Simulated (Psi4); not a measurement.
# C3H3N (acrylonitrile): CCSD/6-311+G(d,p)

Aim: the vertical ionisation energy of C3H3N (acrylonitrile) at CCSD/6-311+G**, from 2 runs. 

The calculation is run with Psi4 1.11.

### 1 The molecule

C3H3N has 7 atoms, charge 0, and is taken as a singlet. As SMILES, `C=CC#N`. The coordinates come from a PBE0-D4/def2-TZVP relaxation.

Bond lengths: C1–C2 1.329 Å, C2–C3 1.423 Å, C3–N4 1.152 Å, C1–H5 1.083 Å, C1–H6 1.083 Å, C2–H7 1.085 Å. Angles: C1–C2–C3 122.7°, C2–C3–N4 178.9°, C1–C2–H7 121.5°, C3–C2–H7 115.8°, C2–C1–H5 121.6°, C2–C1–H6 120.6°, H5–C1–H6 117.9°.

### 2 A single-point energy at CCSD/6-311+G(d,p)

The input, job.json:

```json
{
  "schema_name": "qcschema_input",
  "schema_version": 1,
  "molecule": {
    "schema_name": "qcschema_molecule",
    "schema_version": 2,
    "symbols": ["C", "C", "C", "N", "H", "H", "H"],
    "geometry": [-1.02203948, 1.56762231, -0.66246239, 0.70218443, 0.19883698, 0.54690564, 0.7810616, -2.48665281, 0.41352877, 0.87894942, -4.65959219, 0.33142017, -2.46539339, 0.69294367, -1.82037318, -1.02139697, 3.60826196, -0.51496927, 2.14663439, 1.07856119, 1.70595026],
    "molecular_charge": 0,
    "molecular_multiplicity": 1,
    "fix_symmetry": "c1"
  },
  "driver": "energy",
  "model": {
    "method": "ccsd",
    "basis": "6-311+G**"
  },
  "keywords": {
    "puream": true,
    "e_convergence": 1e-09,
    "d_convergence": 1e-08,
    "scf_type": "pk",
    "num_frozen_docc": 4
  }
}
```

The run is started by

```sh
$ psi4 --qcschema job.json -n 1 --memory 2200MB
```

stdout:

```text
[...]
  Running in c1 symmetry.
[...]
  Nuclear repulsion =   90.529370688285738
[...]
  Multiplicity = 1
[...]
  Nalpha       = 14
  Nbeta        = 14
[...]
    Number of basis functions: 106
[...]
   @RHF iter   1:  -169.71325211366135   -1.09609e+00   3.96518e-03 ADIIS/DIIS
[...]
   @RHF iter  12:  -169.80973089217224   -5.66729e-11   9.41381e-09 DIIS
[...]
    Orbital Energies [Eh]
    ---------------------
    Doubly Occupied:
       1A    -15.579378     2A    -11.294267     3A    -11.284863
       4A    -11.282329     5A     -1.232410     6A     -1.105615
       7A     -0.889803     8A     -0.731477     9A     -0.664927
      10A     -0.587935    11A     -0.556864    12A     -0.523816
      13A     -0.474566    14A     -0.400189
[...]
  @RHF Final Energy:  -169.80973089217224
   => Energetics <=
    Nuclear Repulsion Energy =             90.5293706882857379
    One-Electron Energy =                -407.4613274331404682
    Two-Electron Energy =                 147.1222258526825044
    Total Energy =                       -169.8097308921722401
[...]
 Multipole Moments:
 ------------------------------------------------------------------------------------
     Multipole            Electronic (a.u.)      Nuclear  (a.u.)        Total (a.u.)
 ------------------------------------------------------------------------------------
 L = 1.  Multiply by 2.5417464519 to convert [e a0] to [Debye]
 Dipole X            :          0.8957549           -1.1285732           -0.2328183
 Dipole Y            :         -2.8874392            4.5956901            1.7082510
 Dipole Z            :          0.4716624           -0.5253293           -0.0536669
 Magnitude           :                                                    1.7248785
[...]
      * MP2 total energy                      = -170.381935851698728
[...]
      * CCSD total energy                     = -170.403730196357088
[...]
```

The result, in JSON:

```text
{
 "driver": "energy",
 "model": {
  "method": "ccsd",
  "basis": "6-311+G**"
 },
 "success": true,
 "return_result": -170.4037301963571,
 "properties": {
  "calcinfo_nbasis": 106,
  "calcinfo_nmo": 106,
  "calcinfo_nalpha": 14,
  "calcinfo_nbeta": 14,
  "calcinfo_natom": 7,
  "nuclear_repulsion_energy": 90.52937068828574,
  "return_energy": -170.4037301963571,
  "scf_one_electron_energy": -407.46132743314047,
  "scf_two_electron_energy": 147.1222258526825,
  "scf_dipole_moment": [-0.23281832921682988, 1.7082509761599214, -0.053666922062792],
  "scf_total_energy": -169.80973089217224,
  "scf_iterations": 12,
  "mp2_same_spin_correlation_energy": -0.14473833880004922,
  "mp2_opposite_spin_correlation_energy": -0.4274666207266847,
  "mp2_singles_energy": -1.936387556517287e-25,
  "mp2_doubles_energy": -0.5722049595267339,
  "mp2_correlation_energy": -0.5722049595267339,
  "mp2_total_energy": -170.38193585169873,
  "ccsd_same_spin_correlation_energy": -0.12453854179595797,
  "ccsd_opposite_spin_correlation_energy": -0.46946076238915696,
  "ccsd_singles_energy": 0.0,
  "ccsd_doubles_energy": -0.5939993041851149,
  "ccsd_correlation_energy": -0.5939993041851144,
  "ccsd_total_energy": -170.4037301963571,
  "ccsd_iterations": 18
 }
}
```

Wall time 53 s (1 thread of Intel Xeon Platinum 8259CL at 2.50GHz (Skylake/Cascade Lake), shared host); peak memory 1.3 GiB.

### 3 The doublet cation

The input, run_ase.py:

```python
import numpy as np
from ase.calculators.psi4 import Psi4
from ase import Atoms

mol = Atoms(['C', 'C', 'C', 'N', 'H', 'H', 'H'], positions=[
    [-0.540840, 0.829550, -0.350560],
    [0.371580, 0.105220, 0.289410],
    [0.413320, -1.315880, 0.218830],
    [0.465120, -2.465750, 0.175380],
    [-1.304630, 0.366690, -0.963300],
    [-0.540500, 1.909410, -0.272510],
    [1.135950, 0.570750, 0.902750],
])
calc = Psi4(atoms=mol, method='ccsd', basis='6-311+G**', memory='2200MB', num_threads=1, charge=1, multiplicity=2, label='calc', reference='uhf')
calc.psi4.set_options({'puream': True, 'e_convergence': 1e-09, 'd_convergence': 1e-08, 'scf_type': 'pk', 'num_frozen_docc': 4, 'maxiter': 100})
mol.calc = calc

print(f'energy: {mol.get_potential_energy():.6f} eV')
```

The run is started by

```sh
$ python run_ase.py
```

calc.dat:

```text
[...]
  Running in c1 symmetry.
[...]
  Nuclear repulsion =   90.529370654291583
[...]
  Multiplicity = 2
[...]
  Nalpha       = 14
  Nbeta        = 13
[...]
    Number of basis functions: 106
[...]
   @UHF iter   1:  -169.37135045007631   -7.54192e-01   3.15543e-03 DIIS/ADIIS
[...]
   @UHF iter  21:  -169.45911288608346   -1.79057e-11   7.55128e-09 DIIS
[...]
   @S^2 Observed:                9.391843106E-01
[...]
    Orbital Energies [Eh]
    ---------------------
    Alpha Occupied:
       1A    -15.859547     2A    -11.599512     3A    -11.588420
       4A    -11.529218     5A     -1.520705     6A     -1.416736
       7A     -1.160942     8A     -1.005668     9A     -0.944812
      10A     -0.851896    11A     -0.821033    12A     -0.809480
      13A     -0.745248    14A     -0.726508
    Alpha Virtual:
      15A     -0.199409    16A     -0.105647    17A     -0.071873
      18A     -0.068972    19A     -0.056584    20A     -0.049519
      21A     -0.022756    22A     -0.014385    23A     -0.013360
      24A     -0.005407    25A     -0.000537    26A      0.028919
[...]
  @UHF Final Energy:  -169.45911288608346
   => Energetics <=
    Nuclear Repulsion Energy =             90.5293706542915828
    One-Electron Energy =                -399.8705889886847444
    Two-Electron Energy =                 139.8821054483096873
    Total Energy =                       -169.4591128860834601
  UHF NO Occupations:
  HONO-2 :   12  A 1.9790077
  HONO-1 :   13  A 1.9269147
  HONO-0 :   14  A 1.0000000
  LUNO+0 :   15  A 0.0730853
  LUNO+1 :   16  A 0.0209923
[...]
 Multipole Moments:
 ------------------------------------------------------------------------------------
     Multipole            Electronic (a.u.)      Nuclear  (a.u.)        Total (a.u.)
 ------------------------------------------------------------------------------------
 L = 1.  Multiply by 2.5417464519 to convert [e a0] to [Debye]
 Dipole X            :          0.6574899           -1.1285732           -0.4710834
 Dipole Y            :         -2.1690364            4.5956901            2.4266538
 Dipole Z            :          0.3426199           -0.5253293           -0.1827094
 Magnitude           :                                                    2.4786994
[...]
      * MP2 total energy                      = -169.961439214871945
[...]
      * CCSD total energy                     = -170.005434165149637
```

On the terminal:

```text
energy: -4626.083495 eV
```

Run time: 2.6 min. Hardware: 1 thread of Intel Xeon Platinum 8259CL at 2.50GHz (Skylake/Cascade Lake), shared host; peak memory 1.3 GiB.

### 4 Results

At CCSD/6-311+G**, 4 core orbitals frozen:

```
                                                                  quantity          value
                                               singlet C3H3N: total energy  -170.40373 Eh
                        singlet C3H3N: HOMO energy (Hartree–Fock orbitals)      -10.89 eV
                        singlet C3H3N: LUMO energy (Hartree–Fock orbitals)        1.52 eV
                      singlet C3H3N: HOMO–LUMO gap (Hartree–Fock orbitals)       12.41 eV
                singlet C3H3N: correlation energy (4 core orbitals frozen)     -594.0 mEh
                                              singlet C3H3N: T1 diagnostic          0.014
                                              doublet cation: total energy  -170.00543 Eh
doublet cation: HOMO energy (Hartree–Fock orbitals) (highest over α and β)      -19.48 eV
 doublet cation: LUMO energy (Hartree–Fock orbitals) (lowest over α and β)       -8.37 eV
               doublet cation: correlation energy (4 core orbitals frozen)     -546.3 mEh
                         doublet cation: ⟨S²⟩ of the reference determinant          0.939
                                             doublet cation: T1 diagnostic          0.048
                        vertical ionisation energy (to the doublet cation)      10.838 eV
```

**Reading.** The vertical ionisation energy comes to 10.84 eV (250 kcal/mol). ⟨S²⟩ (doublet cation) is 0.94 where a pure doublet has 0.75: the reference is spin-contaminated. The T1 diagnostic (doublet cation) of 0.048 is above the customary mark for such species, so a single reference may not serve.
